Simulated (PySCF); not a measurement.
# C₅H₅F: a tour of settings, part 2 of 2

PySCF 2.14.0. Atoms count from 0. The steps go on from the part before.

### Step 6. Spin-spin couplings: LDA/6-311G**

What the job is given:

```
{"job": {"kind": "j", "xc": "LDA", "basis": "6-311G**"}, "charge": 0, "multiplicity": 1}
C      2.268567    -0.604452     1.070630
C      1.316395    -0.217023     0.455384
C      0.195022     0.253269    -0.295734
F      0.557308     0.900866    -1.454182
C     -1.084738    -0.531917    -0.351878
C     -1.036922     0.771023     0.391590
H      3.093511    -0.947868     1.619848
H     -1.598996    -0.554580    -1.300370
H     -1.134213    -1.452893     0.208380
H     -1.052368     0.758678     1.470606
H     -1.518141     1.627566    -0.055307
```

Level: LDA/6-311G** indirect spin-spin coupling, non-relativistic, gas phase.

The log of the run:

```text
coarse grid: 9616 points
cycle   1  E = -290.8146533868  dE =  7.654e-01  |g| = 6.612e-01  |ddm| = 3.051e+00
cycle   2  E = -290.7154415399  dE =  9.921e-02  |g| = 9.981e-01  |ddm| = 1.832e+00
cycle   3  E = -290.9010563484  dE = -1.856e-01  |g| = 1.786e-01  |ddm| = 1.169e+00
cycle   4  E = -290.9046255244  dE = -3.569e-03  |g| = 1.170e-01  |ddm| = 1.994e-01
cycle   5  E = -290.9072976220  dE = -2.672e-03  |g| = 5.391e-02  |ddm| = 9.321e-02
cycle   6  E = -290.9079865765  dE = -6.890e-04  |g| = 7.711e-03  |ddm| = 4.236e-02
cycle   7  E = -290.9079969660  dE = -1.039e-05  |g| = 3.130e-03  |ddm| = 1.329e-02
cycle   8  E = -290.9079991552  dE = -2.189e-06  |g| = 2.314e-04  |ddm| = 3.922e-03
final grid: 94504 points
cycle   9  E = -290.9223211900  dE = -3.049e-05  |g| = 6.994e-03  |ddm| = 3.648e-02
cycle  10  E = -290.9222976146  dE =  2.358e-05  |g| = 1.375e-02  |ddm| = 1.840e-02
cycle  11  E = -290.9223296831  dE = -3.207e-05  |g| = 9.985e-04  |ddm| = 1.595e-02
cycle  12  E = -290.9223298551  dE = -1.719e-07  |g| = 3.472e-04  |ddm| = 2.122e-03
cycle  13  E = -290.9223298785  dE = -2.347e-08  |g| = 1.068e-04  |ddm| = 2.983e-04
cycle  14  E = -290.9223298799  dE = -1.406e-09  |g| = 7.366e-05  |ddm| = 1.271e-04
cycle  15  E = -290.9223298812  dE = -1.227e-09  |g| = 2.030e-05  |ddm| = 5.516e-05
cycle  16  E = -290.9223298813  dE = -1.082e-10  |g| = 1.860e-06  |ddm| = 1.639e-05
converged SCF energy = -290.9223298813

Indirect spin-spin couplings (Hz)
  i      j    bonds     total        FC       PSO       DSO        SD
  0 C    1 C    1    181.811   175.627     6.062     0.122         -
  0 C    2 C    2     16.002    16.473    -0.370    -0.101         -
  0 C    3 F    3      0.930     0.495     1.409    -0.308    -0.666
  0 C    4 C    3      0.120     0.008     0.184    -0.073         -
  0 C    5 C    3      0.125     0.013     0.184    -0.073         -
  0 C    6 H    1    197.326   197.570    -0.733     0.489         -
  0 C    7 H    4      0.219     0.145     0.460    -0.385         -
  0 C   10 H    4      0.221     0.147     0.460    -0.385         -
  1 C    2 C    1     92.240    94.056    -2.151     0.334         -
  1 C    3 F    2     18.761    21.576    -3.276     0.007     0.455
  1 C    4 C    2      1.148     1.298    -0.153     0.003         -
  1 C    5 C    2      1.152     1.302    -0.153     0.003         -
  1 C    6 H    2     43.915    39.879     5.202    -1.165         -
  1 C    7 H    3      0.817     0.876     0.329    -0.387         -
  1 C    8 H    3      3.250     3.187    -0.073     0.136         -
  1 C    9 H    3      3.249     3.186    -0.074     0.136         -
  1 C   10 H    3      0.816     0.874     0.329    -0.387         -
  2 C    3 F    1   -288.624  -327.904    22.694     1.024    15.562
  2 C    4 C    1      5.917     6.935    -1.298     0.281         -
  2 C    5 C    1      5.867     6.884    -1.298     0.281         -
  2 C    6 H    3      2.320     2.516     0.207    -0.403         -
  2 C    7 H    2     -2.531    -2.547     0.126    -0.110         -
  2 C    8 H    2      0.616     0.535     0.181    -0.100         -
  2 C    9 H    2      0.609     0.528     0.180    -0.099         -
  2 C   10 H    2     -2.534    -2.551     0.126    -0.110         -
  3 F    4 C    2      1.154     1.116     0.751    -0.131    -0.582
  3 F    5 C    2      1.140     1.092     0.760    -0.131    -0.582
  3 F    6 H    4     -1.383    -3.004     2.070    -1.221     0.772
  3 F    7 H    3     11.908    11.309     1.253     0.068    -0.722
  3 F    8 H    3      2.229     2.658     1.644    -1.954    -0.120
  3 F    9 H    3      2.222     2.653     1.644    -1.954    -0.120
  3 F   10 H    3     11.884    11.285     1.252     0.068    -0.722
  4 C    5 C    1      1.789     2.238    -0.644     0.194         -
  4 C    6 H    4     -0.664    -0.627     0.253    -0.290         -
  4 C    7 H    1    121.809   120.145     0.749     0.914         -
  4 C    8 H    1    120.537   118.861     0.782     0.894         -
  4 C    9 H    2     -1.105    -1.183     0.403    -0.326         -
  4 C   10 H    2     -0.359    -0.396     0.348    -0.311         -
  5 C    6 H    4     -0.662    -0.625     0.253    -0.290         -
  5 C    7 H    2     -0.374    -0.411     0.347    -0.310         -
  5 C    8 H    2     -1.106    -1.184     0.403    -0.326         -
  5 C    9 H    1    120.494   118.817     0.782     0.894         -
  5 C   10 H    1    121.898   120.236     0.749     0.914         -
  6 H    7 H    5     -0.409    -0.197     1.074    -1.286         -
  6 H    8 H    5     -0.173    -0.007     0.536    -0.702         -
  6 H    9 H    5     -0.173    -0.007     0.536    -0.701         -
  6 H   10 H    5     -0.408    -0.196     1.074    -1.285         -
  7 H    8 H    2     -4.634    -4.463     2.706    -2.878         -
  7 H    9 H    3      6.014     6.382     2.396    -2.764         -
  7 H   10 H    3      9.039     9.017     0.287    -0.265         -
  8 H    9 H    3      8.647     8.663     0.361    -0.377         -
  8 H   10 H    3      6.014     6.382     2.396    -2.764         -
  9 H   10 H    2     -4.620    -4.449     2.706    -2.877         -
```

It took 32 s on 1 thread, shared host.

This basis has no tight s functions, so the Fermi-contact terms are rough.

This run: J(C2,F3) -288.6 Hz, J(C0,H6) 197.3 Hz, J(C0,C1) 181.8 Hz (means over like pairs).

### Step 7. Side by side: spin-spin couplings

Couplings (Hz), each a mean over the pairs like the one named, with basis size and wall time:

| run | C2–F3 | C0–H6 | C4–H8 | C4–H7 | C0–C1 | C1–C2 | C1–H6 | functions | time |
| --- | --- | --- | --- | --- | --- | --- | --- | --- | --- |
| BLYP/STO-3G in chloroform | -256.5 | 193.9 | 127.1 | 127.1 | 119.8 | 61.1 | 19.9 | 35 | 7.9 s |
| LDA/6-311G** | -288.6 | 197.3 | 120.5 | 121.9 | 181.8 | 92.2 | 43.9 | 138 | 32 s |

### Step 8. Comparing the runs: NMR shifts

Shifts (ppm), means over like atoms, with basis size and wall time:

| run | C1 | C0 | C2 | C4 | H6 | H7 | H8 | functions | time |
| --- | --- | --- | --- | --- | --- | --- | --- | --- | --- |
| OLYP/pcSseg-1 in acetonitrile | 83.4 | 77.8 | 72.9 | 20.4 | 2.55 | 1.54 | 1.21 | 127 | 26 s |
| HF/ANO-RCC-VDZP | 77.2 | 80.0 | 58.9 | 13.0 | 3.33 | 1.29 | 0.83 | 109 | 29 s |

### Step 9. Outcome

The summary covers parts 1 to 2.

| quantity | value |
| --- | --- |
| largest coupling of the table (BLYP/STO-3G) | ¹J(C,F) C2–F3, -256.5 Hz |
| ¹³C shifts against TMS (OLYP/pcSseg-1, acetonitrile, means over atoms taken as alike) | 83.4, 77.8, 72.9, 20.4 ppm |
| ¹H shifts against TMS (OLYP/pcSseg-1, acetonitrile, means over atoms taken as alike) | 2.55, 1.54, 1.21 ppm |
| shieldings of F (OLYP/pcSseg-1, acetonitrile) | F3 373.9 ppm |
| range of J(C2,F3), mean over like pairs | -288.6 to -256.5 Hz |
| range of the shift of C2 | 58.9 to 72.9 ppm |
| property runs in this session | 5, of which 0 failed and 2 gave unsound results |

What this shows: Single values in the summary come from the first run of each kind that ended normally (BLYP/STO-3G; OLYP/pcSseg-1), which need not be the best level. A minimal basis gives no usable values, so read them as a test of settings alone. In the run at BLYP/STO-3G, the largest coupling of the table is C2–F3, -256.5 Hz, of which the Fermi-contact term gives -248.4 Hz. Couplings across rotatable bonds belong to this one conformer; where others are populated, the observed values are averages. At OLYP/pcSseg-1: The widest tensor belongs to C1: span 297 ppm, with a paramagnetic part of -157 ppm. The coupling C2–F3, as a mean over pairs of its kind, runs from -288.6 Hz (LDA/6-311G**) to -256.5 Hz (BLYP/STO-3G in chloroform). Among the atoms with a shift in every run: Across the 2 runs the shift of C2 moves most, between 58.9 (HF/ANO-RCC-VDZP) and 72.9 ppm (OLYP/pcSseg-1 in acetonitrile). Couplings from bases without tight functions are rough.
